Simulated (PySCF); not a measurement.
Benzyl fluoride, C7H7F.
SMILES: `c1ccccc1CF`

Torsions of this conformer, `[F:1][CH2:2][c:3]1[cH:4][cH:5][cH:6][cH:7][cH:8]1`: F1–C2–C3–C4 180°.

The closed-shell ground state was solved at several levels (PySCF, density fitting, gas phase, non-relativistic). Geometry: PBE0-D3(BJ)/def2-SVP, one conformer, isolated molecule.

```csv
level,basis functions,total energy (Eh),HOMO (eV),LUMO (eV),gap (eV),dipole (D)
CAM-B3LYP/def2-SVPD,219,-370.3625,-8.43,0.60,9.03,1.66
PBE0/6-31G*,126,-370.3649,-6.90,0.03,6.93,1.42
"PBE0/6-311+G(2d,p)",258,-370.4792,-7.17,-0.49,6.68,1.57
BHandHLYP/pcSseg-1,171,-370.5448,-8.01,0.63,8.64,1.70
PBE0/6-31G,86,-370.2886,-7.00,0.03,7.03,1.75
B97-2/pcSseg-1,171,-370.6278,-6.97,-0.45,6.52,1.58
LC-wPBE/pcSseg-1,171,-370.5058,-9.73,1.69,11.42,1.63
```

(1) Estimate the row for PBE0/def2-SVP, a basis of 147 functions; the other rows only guide the guess.

(2) Over all these levels, which gives the widest orbital gap and which the narrowest?

(3) How much does the basis alone move the frontier levels among the 4 PBE0 rows (the withheld one included)?

(4) How far do the dipole and the HOMO energy spread over the levels?

Results:

(1) Total energy -370.1058 Eh, HOMO -7.13 eV, LUMO -0.28 eV, gap 6.85 eV, dipole 1.50 D.

(2) LC-wPBE/pcSseg-1 (range-separated hybrid) has the widest, 11.42 eV, and B97-2/pcSseg-1 (global hybrid, 21 % exact exchange) the narrowest, 6.52 eV. The two share the basis. From the narrowest to the widest the HOMO moves by -2.76 eV and the LUMO by +2.14 eV.

(3) The HOMO by 0.27 eV and the LUMO by 0.52 eV. By rising basis size (HOMO, LUMO in eV): 6-31G -7.00, 0.03; 6-31G* -6.90, 0.03; def2-SVP -7.13, -0.28; 6-311+G(2d,p) -7.17, -0.49.

(4) The dipole runs from 1.42 to 1.75 D (mean 1.60 D) and the HOMO from -9.73 to -6.90 eV.

Time and hardware: 8 timed runs behind this (inputs of 15 atoms) took 15 s to 2.1 min of wall time each (median 24 s), on one thread (processor not recorded). Of these: B97-2/pcSseg-1 NMR shielding, 15 s; PBE0/6-31G NMR shielding, 15 s; PBE0/6-31G* NMR shielding, 23 s; LC-wPBE/pcSseg-1 NMR shielding, 25 s; PBE0/6-311+G(2d,p) NMR shielding, 64 s; TDDFT CAM-B3LYP/def2-SVPD, 2.1 min. This isn't a like-for-like benchmark.
